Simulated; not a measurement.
Zero-point energy: HF/STO-3G against CCSD(T) for 6 period-3 main-group species (kcal/mol; each level at its own relaxed geometries; where no basis is named, def2-TZVP; correlated levels with the program's default frozen cores; DFT functionals carry a dispersion term only where D3 is named; B3LYP without a tag has the VWN-RPA local term).

```tsv
species	quantity	HF/STO-3G
[SH3]+, singlet	harmonic zero-point energy	19.59
[SiH2F]+, singlet	harmonic zero-point energy	13.36
[ClH2Si]+, singlet	harmonic zero-point energy	12.61
diphosphane, singlet	harmonic zero-point energy	28.76
[H3OSi]+, singlet	harmonic zero-point energy	22.20
AlH3, singlet	harmonic zero-point energy	15.98
```

Predict the sign and size of the difference between HF/STO-3G and CCSD(T) for these rows.

Over these rows HF/STO-3G lies above CCSD(T) in 6 and below it in 0. Mean signed difference +3.42 kcal/mol (median +3.25), mean absolute 3.42 kcal/mol. Range: +1.64 ([ClH2Si]+, singlet) to +6.45 (diphosphane, singlet); the mean absolute value is 22.3 % of the mean CCSD(T) value. Mean absolute difference of the other levels: B3LYP/6-31G* 0.09, MP2 0.25. Closest to frozen-core CCSD(T)/def2-TZVP on these rows: B3LYP/6-31G* (levels within 20 % of the best count alike); MP2 shares the basis and frozen core of the reference.

```tsv
species	quantity	HF/STO-3G	B3LYP/6-31G*	MP2	CCSD(T)	HF/STO-3G − CCSD(T)
[SH3]+, singlet	harmonic zero-point energy	19.59	16.63	16.61	16.36	+3.23
[SiH2F]+, singlet	harmonic zero-point energy	13.36	11.70	11.87	11.68	+1.68
[ClH2Si]+, singlet	harmonic zero-point energy	12.61	10.92	11.18	10.97	+1.64
diphosphane, singlet	harmonic zero-point energy	28.76	22.28	22.77	22.31	+6.45
[H3OSi]+, singlet	harmonic zero-point energy	22.20	18.88	19.10	18.93	+3.27
AlH3, singlet	harmonic zero-point energy	15.98	11.59	11.94	11.73	+4.25
```

CCSD(T) is a level with limits of its own, so these are differences from it and not errors. How the rows were picked: each rests on the lowest structure that CCSD(T) found for a species, here main-group singlets alone, and only if it has the bonds drawn (isomer and cluster sets apart). 26 such values of this class stand on points that pass the checks (modes over 15 cm⁻¹, clear bonding, no singlet with degenerate open orbitals and, where defined, T1 under 0.022 for singlets or 0.03 for open shells and <S²> within 0.1 of the pure value); d metals and atoms beyond krypton are not taken. For 18 of them HF/STO-3G reaches like points (same bonds, angles within 12°, torsions within 30°, angle sums at three-coordinate atoms within 8°) that pass too; the other 8 are left out, so the spread may be understated. These 6, one a species, are a random draw from those not tabulated elsewhere. Differences are taken before rounding.
